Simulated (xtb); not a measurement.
Na, charge -1, triplet (GFN-xTB shapes and energies of metal compounds can be far from the true ones); GFN0-xTB run with xtb.

Input for xtb:
```
$ xtb mol.xyz --gfn 0 --chrg -1 --uhf 2 --json

# file mol.xyz
1

Na     0.00000000     0.00000000     0.00000000
```

Problem. What does xtb print? Leave out banner, timings and long lists.

Solution. 
```
   ID    Z sym.   atoms
    1   11 Na     1

           -------------------------------------------------
          |                Calculation Setup                |
           -------------------------------------------------

           -------------------------------------------------
          |                 G F N 0 - x T B                 |
           -------------------------------------------------

          ...................................................
          :                      SETUP                      :
          :.................................................:
          :  # basis functions                   4          :
          :  # atomic orbitals                   4          :
          :  # shells                            2          :
          :  # electrons                         2          :
          :  electronic temp.          300.0000000     K    :
          :  accuracy                    1.0000000          :
          :  -> integral cutoff          0.2500000E+02      :
          :  -> integral neglect         0.1000000E-07      :
          ...................................................

         :::::::::::::::::::::::::::::::::::::::::::::::::::::
         ::                     SUMMARY                     ::
         :::::::::::::::::::::::::::::::::::::::::::::::::::::
         :: total energy              -0.726379891425 Eh    ::
         :: gradient norm              0.000000000000 Eh/a0 ::
         :: HOMO-LUMO gap              0.000000000000 eV    ::
         ::.................................................::
         :: H0 energy                 -0.364059757544 Eh    ::
         :: repulsion energy           0.000000000000 Eh    ::
         :: electrostat energy        -0.362320133882 Eh    ::
         :: -> Gsolv                   0.000000000000 Eh    ::
         ::    -> Gsasa                0.000000000000 Eh    ::
         ::    -> Gshift               0.000000000000 Eh    ::
         :: dispersion energy          0.000000000000 Eh    ::
         :: short-range corr.          0.000000000000 Eh    ::
         :: add. restraining           0.000000000000 Eh    ::
         :: total charge              -1.000000000000 e     ::
         :::::::::::::::::::::::::::::::::::::::::::::::::::::

           -------------------------------------------------
          |                Property Printout                |
           -------------------------------------------------

    * Orbital Energies and Occupations

         #    Occupation            Energy/Eh            Energy/eV
      -------------------------------------------------------------
         1        1.0000           -0.1976884              -5.3794
         2        0.3333           -0.1645572              -4.4778 (HOMO)
         3        0.3333           -0.1645572              -4.4778 (LUMO)
         4        0.3333           -0.1645572              -4.4778
      -------------------------------------------------------------
                  HL-Gap            0.0000000 Eh            0.0000 eV
             Fermi-level            0.0000000 Eh            0.0000 eV

     #   Z          covCN         q      C6AA      α(0)
     1  11 Na       0.000    -1.000  2107.837   188.700

 Mol. C6AA /au·bohr⁶  :       2107.836736
 Mol. C8AA /au·bohr⁸  :     274272.721735
 Mol. α(0) /au        :        188.700213

Wiberg/Mayer (AO) data.
largest (>0.10) Wiberg bond orders for each atom

 ---------------------------------------------------------------------------
     #   Z sym  total        # sym  WBO       # sym  WBO       # sym  WBO
 ---------------------------------------------------------------------------
     1  11 Na   0.000
 ---------------------------------------------------------------------------

 dipole moment from electron density (au)
     X       Y       Z
   0.0000   0.0000   0.0000  total (Debye):    0.000

           -------------------------------------------------
          | TOTAL ENERGY               -0.726379891425 Eh   |
          | GRADIENT NORM               0.000000000000 Eh/α |
          | HOMO-LUMO GAP               0.000000000000 eV   |
           -------------------------------------------------

normal termination of xtb
```
